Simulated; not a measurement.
# How the cohesive energy of 1T (CdI2-type) TiTe2 moves with the method

No measured value is used here.

```csv
level (code),value (eV/atom),cell (Å³/atom)
LDA,5.07,24.59
PBE,4.07,28.48
PBEsol,4.54,25.42
r²SCAN,3.90,28.78
HSE06,3.70,29.27
PBE0,3.69,29.11
```

Density-functional levels without +SOC have no spin–orbit coupling, which shifts binding energies of heavy elements. LDA, PBE, PBEsol, r²SCAN, HSE06, PBE0: the cell comes from a level without a dispersion term, which matters for the spacing of layers, chains or molecules. The free Ti atom behind these values carries 4 μB under PBE, PBEsol, r²SCAN and HSE06, and 3.3 μB with fractional occupations under LDA, whereas the real atom's ground state (3d²4s²) has two unpaired electrons. For HSE06 and PBE0 it is in doubt whether the free atom's state is the lowest one. Each level is taken at its own relaxed cell. Cutoffs and k meshes differ between the levels. The program's density-functional and Hartree–Fock values are scalar-relativistic unless marked +SOC, with PAW data made under PBE.

The program is an electronic-structure code.
